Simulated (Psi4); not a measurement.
# CH3B (SMILES B[CH]) at UO3LYP-D3(0)/LANL2DZ (sfX2C, density fitting, Cartesian functions)

Aim: the energy change on altering one bond length of CH3B at UO3LYP-D3(0)/LANL2DZ (sfX2C, density fitting, Cartesian functions), from 2 runs. 

Program for the calculation: Psi4 1.11.

2 further runs of the same task are left out: 2 set aside as unsound or not needed.

### Step 1. Starting point

CH3B: 5 atoms, total charge 0, spin state triplet. As SMILES, `B[CH]`. The coordinates come from a GFN2-xTB relaxation.

Bond lengths: B1–C2 1.463 Å, B1–H3 1.182 Å, B1–H4 1.174 Å, C2–H5 1.068 Å. Angles: B1–C2–H5 150.8°, C2–B1–H3 120.4°, C2–B1–H4 121.9°, H3–B1–H4 117.7°.

### Step 2. Energy and forces at UO3LYP-D3(0)/LANL2DZ (sfX2C, density fitting, Cartesian functions)

Input file ch3b.xyz:

```xyz
5
CH3B
B     -0.352450    -0.401400    -0.071360
C      0.507540     0.779550    -0.141970
H     -0.308550    -1.118250     0.866820
H     -1.104620    -0.672740    -0.931370
H      1.258080     1.412850     0.277880
```

Input file ch3b.py:

```python
import psi4

psi4.set_memory('1600 MB')
psi4.set_num_threads(1)
psi4.core.set_output_file('psi4.out', False)

with open('ch3b.xyz') as f:
    atoms = ''.join(f.readlines()[2:])
molecule = psi4.geometry('0 3\n' + atoms + '')

psi4.set_options({
    'reference': 'uks',
    'relativistic': 'x2c',
})

energy_value, wavefunction = psi4.gradient("o3lyp-d3zero/LANL2DZ", molecule=molecule, return_wfn=True)
print('gradient / Eh bohr^-1')
print(energy_value.np.round(6))
print(f'energy = {wavefunction.energy():.10f} Eh')
```

Run with:

```sh
python ch3b.py
```

psi4.out:

```text
[...]
  Running in c1 symmetry.
[...]
  Nuclear repulsion =   22.748848453748337
[...]
  Multiplicity = 3
[...]
  Nalpha       = 8
  Nbeta        = 6
[...]
    Number of basis functions: 24
[...]
    WARNING: The X2C and Dirac Hamiltonians have substatially different eigenvalues!
             This is probably caused by the recontraction of the basis set.
[...]
   @DF-UKS iter   1:   -64.49688103394580   -5.26515e-01   1.40355e-02 ADIIS/DIIS
[...]
    WARNING: The X2C and Dirac Hamiltonians have substatially different eigenvalues!
             This is probably caused by the recontraction of the basis set.
[...]
    WARNING: The X2C and Dirac Hamiltonians have substatially different eigenvalues!
             This is probably caused by the recontraction of the basis set.
[...]
    WARNING: The X2C and Dirac Hamiltonians have substatially different eigenvalues!
             This is probably caused by the recontraction of the basis set.
[...]
    WARNING: The X2C and Dirac Hamiltonians have substatially different eigenvalues!
             This is probably caused by the recontraction of the basis set.
[...]
    WARNING: The X2C and Dirac Hamiltonians have substatially different eigenvalues!
             This is probably caused by the recontraction of the basis set.
[...]
   @DF-UKS iter  11:   -64.59462634725432   -2.70006e-13   3.52939e-09 DIIS
[...]
   @S^2 Observed:                2.005505907E+00
[...]
    Orbital Energies [Eh]
    ---------------------
    Alpha Occupied:
       1A    -10.114347     2A     -6.665188     3A     -0.680384
       4A     -0.501589     5A     -0.387484     6A     -0.355868
       7A     -0.276554     8A     -0.219453
    Alpha Virtual:
       9A     -0.027448    10A      0.081769    11A      0.113422
      12A      0.160375    13A      0.180560    14A      0.192221
      15A      0.253338    16A      0.321155    17A      0.344677
      18A      0.347592    19A      0.420778    20A      0.586481
      21A      0.865096    22A      1.103410    23A      1.137473
      24A      1.167068
[...]
  @DF-UKS Final Energy:   -64.59462634725432
   => Energetics <=
    Nuclear Repulsion Energy =             22.7593724926884242
    One-Electron Energy =                -130.2342218278895984
    Two-Electron Energy =                  52.2236345200866054
    DFT Exchange-Correlation Energy =      -9.3427497115661371
    Empirical Dispersion Energy =          -0.0006618205736059
    VV10 Nonlocal Energy =                  0.0000000000000000
    Total Energy =                        -64.5946263472543194
[...]
 Multipole Moments:
 ------------------------------------------------------------------------------------
     Multipole            Electronic (a.u.)      Nuclear  (a.u.)        Total (a.u.)
 ------------------------------------------------------------------------------------
 L = 1.  Multiply by 2.5417464519 to convert [e a0] to [Debye]
 Dipole X            :          0.2558075            0.0440709            0.2998784
 Dipole Y            :          0.5296041           -0.2968814            0.2327228
 Dipole Z            :         -0.2382395            0.4304268            0.1921873
 Magnitude           :                                                    0.4254679
[...]
```

On the terminal:

```text
gradient / Eh bohr^-1
[[ 1.2384e-02  1.9348e-02 -3.9160e-03]
 [-1.0073e-02 -2.1608e-02  1.0262e-02]
 [ 5.5000e-05  7.7560e-03 -9.2870e-03]
 [ 8.4670e-03  2.8750e-03  9.9280e-03]
 [-1.0833e-02 -8.3710e-03 -6.9870e-03]]
energy = -64.5947236161 Eh
```

Run time: 39 s. Hardware: 1 thread of INTEL XEON PLATINUM 8581C at 2.30GHz (Emerald Rapids), shared host; peak memory 0.3 GiB.

### Step 3. The distorted shape at the same level

Input file job.dat:

```
memory 1600 MB

molecule molecule1 {
  0 3
  B     -0.383181     0.100408    -0.728103
  C      0.476809     1.281358    -0.798713
  H     -0.308550    -1.118250     0.866820
  H     -1.135351    -0.170932    -1.588113
  H      1.227349     1.914658    -0.378863
}

set {
  reference    uks
  relativistic x2c
}

result, w = gradient("o3lyp-d3zero2b/LANL2DZ", return_wfn=True)
```

Run with:

```sh
psi4 -i job.dat -o job.out -n 1
```

job.out:

```text
[...]
  Running in c1 symmetry.
[...]
  Nuclear repulsion =   21.396536325108709
[...]
  Multiplicity = 3
[...]
  Nalpha       = 8
  Nbeta        = 6
[...]
    Number of basis functions: 24
[...]
    WARNING: The X2C and Dirac Hamiltonians have substatially different eigenvalues!
             This is probably caused by the recontraction of the basis set.
[...]
   @DF-UKS iter   1:   -64.27933971189144   -4.28098e-01   2.09031e-02 DIIS/ADIIS
[...]
    WARNING: The X2C and Dirac Hamiltonians have substatially different eigenvalues!
             This is probably caused by the recontraction of the basis set.
[...]
    WARNING: The X2C and Dirac Hamiltonians have substatially different eigenvalues!
             This is probably caused by the recontraction of the basis set.
[...]
    WARNING: The X2C and Dirac Hamiltonians have substatially different eigenvalues!
             This is probably caused by the recontraction of the basis set.
[...]
    WARNING: The X2C and Dirac Hamiltonians have substatially different eigenvalues!
             This is probably caused by the recontraction of the basis set.
[...]
    WARNING: The X2C and Dirac Hamiltonians have substatially different eigenvalues!
             This is probably caused by the recontraction of the basis set.
[...]
   @DF-UKS iter  14:   -64.51442104061960   -2.55795e-13   3.41543e-09 DIIS
[...]
   @S^2 Observed:                2.043062862E+00
[...]
    Orbital Energies [Eh]
    ---------------------
    Alpha Occupied:
       1A    -10.127872     2A     -6.723100     3A     -0.687848
       4A     -0.504008     5A     -0.385758     6A     -0.309458
       7A     -0.285384     8A     -0.228653
    Alpha Virtual:
       9A     -0.034669    10A     -0.007216    11A      0.078732
      12A      0.128562    13A      0.158280    14A      0.170076
      15A      0.248645    16A      0.308082    17A      0.341677
      18A      0.344495    19A      0.419741    20A      0.571287
      21A      0.847887    22A      0.968494    23A      1.121656
      24A      1.150089
[...]
  @DF-UKS Final Energy:   -64.51442104061960
   => Energetics <=
    Nuclear Repulsion Energy =             21.4069555047425908
    One-Electron Energy =                -127.3708779699001639
    Two-Electron Energy =                  50.6652342301216123
    DFT Exchange-Correlation Energy =      -9.2146241532998179
    Empirical Dispersion Energy =          -0.0011086522838139
    VV10 Nonlocal Energy =                  0.0000000000000000
    Total Energy =                        -64.5144210406195953
[...]
 Multipole Moments:
 ------------------------------------------------------------------------------------
     Multipole            Electronic (a.u.)      Nuclear  (a.u.)        Total (a.u.)
 ------------------------------------------------------------------------------------
 L = 1.  Multiply by 2.5417464519 to convert [e a0] to [Debye]
 Dipole X            :          0.1851163            0.0706689            0.2557852
 Dipole Y            :          1.1540318           -0.7312014            0.4228305
 Dipole Z            :         -1.1066622            0.9988446           -0.1078176
 Magnitude           :                                                    0.5058026
[...]
```

It took 47 s on 1 thread of INTEL XEON PLATINUM 8581C at 2.30GHz (Emerald Rapids), shared host; peak memory 0.3 GiB.

### Step 4. Summary of results

At UO3LYP-D3(0)/LANL2DZ (sfX2C, density fitting, Cartesian functions):

| quantity | value |
| --- | --- |
| first shape: total energy | -64.59472 Eh |
| first shape: dipole moment | 1.08 D |
| first shape: dispersion energy | -1.74 kJ/mol |
| first shape: ⟨S²⟩ | 2.006 |
| first shape: largest force on an atom | 1.335 eV/Å |
| distorted shape: total energy | -64.51454 Eh |
| distorted shape: dipole moment | 1.29 D |
| distorted shape: dispersion energy | -2.91 kJ/mol |
| distorted shape: ⟨S²⟩ | 2.043 |
| distorted shape: largest force on an atom | 2.574 eV/Å |
| energy change with the B1–H3 bond stretched from 1.182 to 2.009 Å | 2.182 eV |

With the B1–H3 bond stretched from 1.182 to 2.009 Å the energy rises by 2.18 eV (211 kJ/mol). The first shape isn't relaxed at this level, so the change isn't measured from a minimum. The largest force (first shape) is 1.33 eV/Å: the shape isn't a stationary point for this species at this level.
